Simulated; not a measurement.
Input:

Input:
```yaml
crystal:
  periodic: [false, false, false]
  atoms:
    - {symbol: C, position_ang: [-0.00000000, -0.00000000, -1.08079300]}
    - {symbol: S, position_ang: [0.00000000, 0.00000000, 0.40529737]}
basis:
  gaussian:
    orbitals: def2-TZVPD
hamiltonian:
  xc: {name: PBE-QIDH}
total_charge: 1
magnetization: {spin_polarized: true, initial_magnetization: 1}
correlation: {electrons: outside_noble_gas}
```

**Question.** Predict the final energy.

**Answer.** -435.53311 Eh (PBE-QIDH/def2-TZVPD). The basis has 83 functions.

The determinant is spin-contaminated: <S^2> is 1.06 against 0.75 for a pure state.
